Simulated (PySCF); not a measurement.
Isomers of C4H9NO and their computed core-level spectra.

Method: PySCF, delta-SCF UKS SCAN, pcX-2 on the ionised atom, pcseg-1 elsewhere, spin-free X2C. Geometries: PBE0-D3(BJ)/def2-SVP; isolated species, one conformer each.

Line lists (1s up to Mg, 2p3/2 beyond; areas count atoms within a level, one atom standing for each set equivalent by bonding):
1. C 1s: 290.94 (area 1), 292.08 (area 2), 293.25 (area 1) eV; N 1s: 405.58 eV; O 1s: 536.45 eV
2. C 1s: 290.77 (area 2), 290.93 (area 1), 293.61 (area 1) eV; N 1s: 405.97 eV; O 1s: 536.85 eV
3. C 1s: 290.55 (area 1), 290.62 (area 1), 290.89 (area 1), 293.75 (area 1) eV; N 1s: 405.99 eV; O 1s: 536.90 eV
4. C 1s: 291.36 (area 2), 291.92 (area 2) eV; N 1s: 404.84 eV; O 1s: 538.23 eV

Structures:
A. `CCCC(N)=O`
B. `CC(=O)N(C)C`
C. `C1COCCN1`
D. `CC(C)C(N)=O`

Problem. Which list belongs to which compound?

Solution. 
- 1 = B: another candidate has the same counts of sites, so positions decide. C 1s: 290.94 methyl carbon next to a carbonyl, 292.08 N-methyl carbon (×2), 293.25 amide carbonyl carbon; N 1s: 405.58 amide nitrogen; O 1s: 536.45 amide oxygen.
- 2 = D: another candidate has the same counts of sites, so positions decide. C 1s: 290.77 methyl carbon (×2), 290.93 sp3 carbon next to a carbonyl, 293.61 amide carbonyl carbon; N 1s: 405.97 amide nitrogen; O 1s: 536.85 amide oxygen.
- 3 = A: no other candidate has these counts of sites. C 1s: 290.55 chain CH2 carbon, 290.62 methyl carbon, 290.89 sp3 carbon next to a carbonyl, 293.75 amide carbonyl carbon; N 1s: 405.99 amide nitrogen; O 1s: 536.90 amide oxygen.
- 4 = C: no other candidate has these counts of sites. C 1s: 291.36 sp3 carbon bound to nitrogen (×2), 291.92 sp3 carbon bound to oxygen (×2); N 1s: 404.84 secondary amine nitrogen; O 1s: 538.23 cyclic ether oxygen.

Cost: 4 timed runs behind this (inputs of 15 atoms) needed 16 to 48 s of wall time each, on one thread of various AMD EPYC and Arm Neoverse processors. The hosts were shared with other jobs, which can slow a run.
